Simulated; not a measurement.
Input file:

```yaml
crystal:
  periodic: [false, false, false]
  atoms:
    - {symbol: C, position_ang: [0.000000, 0.000000, 1.130093]}
    - {symbol: Mg, position_ang: [0.000000, 0.000000, -0.876872]}
    - {symbol: H, position_ang: [0.000000, 0.000000, 2.320093]}
    - {symbol: H, position_ang: [0.000000, 0.000000, -2.573314]}
basis:
  gaussian: {orbitals: 6-31G}
magnetization: {spin_polarized: true, initial_magnetization: 2}
hamiltonian: {xc: {name: PBE-QIDH}}
correlation: {electrons: outside_noble_gas}
```

```sh
$ dft run in.yaml --threads 1 --pin off --events-out ev --progress --plain --max-ram 2393MiB
```

Log:

```
323 factors; integrals over basis functions are off by at most 2.7e-4 eV
mean field evaluation 1: about -6499.6445 eV, gradient 9.6e0 eV
mean field evaluation 2: about -6499.6543 eV, gradient 9.6e0 eV
mean field evaluation 4: about -6500.3504 eV, gradient 9.3e-1 eV
mean field evaluation 8: about -6500.3620 eV, gradient 1.7e-2 eV
mean field evaluation 16: about -6500.3620 eV, gradient 1.3e-5 eV
mean field -6500.36196937 eV, -238.8838962708 hartree, gradient 2.1e-6 eV, S^2 2.016928; 0 other end points of the search recorded, 0 dependent functions left out
6 core orbitals not correlated: weight in the atoms' cores, before any rotation towards them, 1.000 or more for the frozen orbitals, at most 0.000 for the correlated occupied ones
reference -6500.36198383 eV, -238.8838968020 hartree; 5, 3 occupied and 15, 17 virtual orbitals, 323 factors
second order -2.19576446 eV of doubles, -0.00000000 eV of singles
Total energy: -6501.09390531 eV, -238.9107944205 hartree
```

Ran on 1 thread of Arm Neoverse V1, shared host: 0.97 s wall, 0.14 GiB peak host memory.
